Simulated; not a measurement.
Cost and result for the atomization energy of C$_{3}$H$_{2}$F$_{2}$O, SMILES `O=C1CC1(F)F` (8 atoms, 8 bonds).

Cartesian coordinates in Å:
```
O 0.435 -1.726 -1.251
C 0.198 -0.786 -0.568
C -0.325 -0.275 0.728
C 0.185 0.678 -0.345
F 1.317 1.349 -0.109
F -0.701 1.462 -0.967
H 0.291 -0.398 1.616
H -1.399 -0.303 0.897
```

The species carries charge 0 and has multiplicity 1. Geometry: relaxed with PBE0-D4/def2-TZVP. Program: an electronic-structure code. All runs use 4 threads of an Intel Xeon 6975P-C on a shared host. Times are those of one run each, without the atoms' runs, and a repeat can differ threefold. Electronic energies, without spin–orbit coupling; frozen cores. CCSD(T)/CBS adds CCSD(T) − MP2 in def2-TZVPP to the MP2 limit, and its time is that of the two runs behind it. T1 = 0.014. B3LYP takes the VWN-RPA correlation (the form of Gaussian; ORCA's B3LYP/G).

CCSD(T)/CBS is a level of theory with its own doubt, some kJ/mol a heavy atom from the limit and from the frozen cores, so smaller differences don't rank the functionals.

| level | functions | wall time | atomization (kcal/mol) | difference from CCSD(T)/CBS | per bond |
| --- | --- | --- | --- | --- | --- |
| PBE-D4/def2-TZVPP (with forces) | 214 | 1.9 s | 866.3 | 51.7 | 6.5 |
| PBE0-D4/def2-TZVPP | 214 | 2.1 s | 830.5 | 15.9 | 2.0 |
| r2SCAN-D4/def2-TZVPP (with forces) | 214 | 2.7 s | 826.9 | 12.3 | 1.5 |
| B3LYP-D4/def2-TZVPP (with forces) | 214 | 3 s | 815.4 | 0.8 | 0.1 |
| B2PLYP/def2-TZVPP | 214 | 3.7 s | 809.6 | -5.0 | -0.6 |
| ωB97X-V/def2-TZVPP | 214 | 4.6 s | 822.0 | 7.4 | 0.9 |
| ωB97M-V/def2-TZVPP (with forces) | 214 | 6 s | 822.4 | 7.8 | 1.0 |
| MP2/def2-QZVPP | 402 | 15 s | 841.2 | 26.6 | 3.3 |
| CCSD(T)/def2-TZVPP | 214 | 41 s | 790.9 | -23.7 | -3.0 |
| CCSD(T)/CBS(def2) | – | 55 s | 814.6 | 0.0 | 0.0 |

The D4 term adds +5.1 kcal/mol with B3LYP and +2.6 kcal/mol with PBE0; it sums over pairs of atoms, weighted by their polarisabilities, and B3LYP, whose exchange is more repulsive, gets the larger term. From PBE to PBE0 (25 % exact exchange), in def2-TZVPP and without D4, the atomization energy moves by −35.2 kcal/mol: exact exchange takes away binding that semilocal exchange gives to molecules. In def2-TZVPP, CCSD(T) changes the Hartree–Fock value by +248.0 kcal/mol (the triples alone add +20.1 kcal/mol) and MP2 changes it by +284.3 kcal/mol; breaking electron pairs costs correlation energy, which Hartree–Fock lacks.
